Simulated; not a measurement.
Candidate structures of ZnS, relaxed level by level: ZnS (P3m1, No. 156, 40 atoms in the cell; start mp-556732; a measured phase of this formula has another space group); ZnS (R3m, No. 160, 36 atoms in the cell; start mp-1196782; a measured phase of this formula has another space group); ZnS (model structure, started from the NiAs type, P6₃/mmc, No. 194, 4 atoms in the cell); ZnS (model structure, started from the litharge type, P4/nmm, No. 129, 4 atoms in the cell); zinc-blende ZnS. Levels: r²SCAN (plane waves, PAW).

Question: Rank the structures in energy at 0 K, level by level.

Answer: Lowest: r²SCAN, zinc-blende ZnS (within 10 meV/atom of both the R3m and the P3m1 structure, too close to call among the three). Energies above the lowest of these candidates, meV/atom:

```tsv
structure	r²SCAN
zinc-blende ZnS	0
ZnS (R3m, No. 160, 36 atoms in the cell; start mp-1196782; a measured phase of this formula has another space group)	0
ZnS (P3m1, No. 156, 40 atoms in the cell; start mp-556732; a measured phase of this formula has another space group)	0
ZnS (model structure, started from the NiAs type, P6₃/mmc, No. 194, 4 atoms in the cell)	337
ZnS (model structure, started from the litharge type, P4/nmm, No. 129, 4 atoms in the cell)	647
```

Zinc-blende ZnS is a measured phase; its cell here was built from the prototype.

Static-lattice energies; unlike cells have unlike k meshes, which leaves some meV/atom of uncertainty, and other structures than these can lie lower.

Note: the relaxation could not lower the start's symmetry, so the cell can be a saddle point above a distorted one.

A model structure was made by putting elements into a prototype or built by hand; it is no filed structure, need not be a known phase, and can be a saddle point held by its symmetry.

A start named mp-… is a Materials Project structure, which need not be a measured phase.
